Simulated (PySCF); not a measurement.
Some computed properties have been withheld. Give your best values.

Species: C4H3NO2.
SMILES with atom numbers: `[O:1]=[C:2]1[CH:3]=[CH:4][C:5](=[O:6])[NH:7]1` (hydrogens: H8 on C3; H9 on C4; H10 on N7)

| property | level | value |
| --- | --- | --- |
| point group of the GFN2-xTB geometry | GFN2-xTB | C2v |
| rotational constants A, B, C of the GFN2-xTB geometry | GFN2-xTB | 6.876, 2.389, 1.773 GHz |
| dipole moment | PBE0/pcSseg-1 | 1.62 D |
| HOMO energy | PBE0/pcSseg-1 | ? |
| LUMO energy | PBE0/pcSseg-1 | ? |
| 13C chemical shifts (computed TMS as zero) by class | GIAO PBE0/pcSseg-1 | 173.8 (C2/C5), 142.2 (C3/C4) ppm |
| 1H chemical shifts (computed TMS as zero) by class | GIAO PBE0/pcSseg-1 | ? |
| isotropic shieldings of nuclei other than C and H, by class | GIAO PBE0/pcSseg-1 | 97 (N7), -182 (O1/O6) ppm |
| largest of the computed one-bond spin–spin couplings (means over like bonds) | B3LYP/pcJ-1, spin–dipole term left out for some pairs | ? |

Electronic properties: PySCF, gas phase, density fitting.

What are the largest of the computed one-bond spin–spin couplings (means over like bonds)?

13C–1H +187.6 (C3–H8 and 1 like it), 15N–1H -102.4 (N7–H10), 13C–13C +69.6 (C3–C4), 13C–13C +60.9 (C2–C3 and 1 like it), 17O–13C +27.7 (O1–C2 and 1 like it), 15N–13C -16.5 (N7–C2 and 1 like it) Hz.

The HOMO energy?

-8.13 eV.

The LUMO energy?

-2.89 eV.

What are the 1H chemical shifts (computed TMS as zero) by class?

6.70 (H8/H9), 6.23 (H10) ppm.

With B = h/(8π²I), that is 505.379 GHz u Å² over I, the principal moments of inertia are 73.5, 211.6 and 285.1 u Å² (most abundant isotopes). Point group C2v permits a dipole; with 1.62 D the species has a pure rotational spectrum. The rotational constants make it an asymmetric top with κ = (2B − A − C)/(A − C) = -0.76, nearer the prolate limit (−1).

Wall-clock times with 10 atoms in the input: PBE0/pcSseg-1 NMR shielding, 8.7 s; B3LYP/pcJ-1 indirect spin-spin coupling, 18 s. They ran on one thread (processor not recorded). This isn't a like-for-like benchmark.
